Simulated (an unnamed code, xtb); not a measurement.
# Redistribution: COF2 + C3H4F2 → CHFO + C3H3F3

Species: COF2 `O=C(F)F`, singlet; C3H4F2 `C/C(F)=C/F`, singlet; CHFO (formyl fluoride) `O=CF`, singlet; C3H3F3 `F/C=C(/F)CF`, singlet. The partners trade F for H; both sit on C, so the bond types are kept.

Shapes, held fixed at every level: PBE0-D4/def2-TZVP. Flexible molecules stand in one conformer, not always the lowest. Programs: unnamed code, xtb 6.7.1. Electronic energies: no zero-point or thermal term.

```csv
level,kind,ΔE (kJ/mol),less CCSD(T)/CBS estimate,core time (sum over the molecules)
GFN2-xTB,semi-empirical,+74.4,+16.7,–
PBE-D4/def2-TZVPP,GGA,+62.3,+4.6,12 s
r2SCAN-D4/def2-TZVPP,meta-GGA,+69.1,+11.4,21 s
B3LYP-D4/def2-TZVPP,global hybrid,+56.9,-0.8,19 s
wB97X-V/def2-TZVPP,range-separated hybrid,+61.4,+3.7,30 s
B2PLYP/def2-TZVPP,double hybrid,+58.7,+1.0,24 s
MP2/def2-TZVPP,perturbation theory,+64.4,+6.7,–
CCSD(T)/def2-TZVPP,coupled cluster or CI,+59.6,+1.9,6.3 min
CCSD(T)/CBS estimate,coupled cluster or CI,+57.7,0.0,9.3 min
```

The highest level, CCSD(T)/CBS estimate, gives ΔE = +57.7 kJ/mol; the levels span +56.9 to +74.4. The column of differences is taken from that level and isn't an error. No measured value is set beside it here. The CBS estimate extrapolates MP2 from def2-TZVPP and def2-QZVPP and adds CCSD(T) − MP2 in the triple-zeta set, cores frozen. Core time is wall time times threads, on shared x86 and Arm servers, and rough.

Timing: on 1 to 4 threads of various AMD EPYC, Arm Neoverse and Intel Xeon processors (where recorded). Some hosts were shared with other jobs. The unnamed code was a development build.
